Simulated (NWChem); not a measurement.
A series in which one site is exchanged, each optimised at PBE0/def2-SVP with NWChem, gas phase unless a solvent is named. Some are not confirmed as minima by frequencies. def2 effective core potentials on Hf; no spin-orbit coupling.

A: [F][TiH]([F])[F] (TiHF₃; site = Ti)
B: FC(F)F (CHF3; site = C)
C: [F][GeH]([F])[F] (GeHF3; site = Ge)
D: [F][HfH]([F])[F] (HfHF3; site = Hf)

Task: Rank them by static polarisability, B3LYP/def2-SVPD (bohr³), lowest first.

Result: B (18.5), C (28.5), A (35.5), D (39.3)
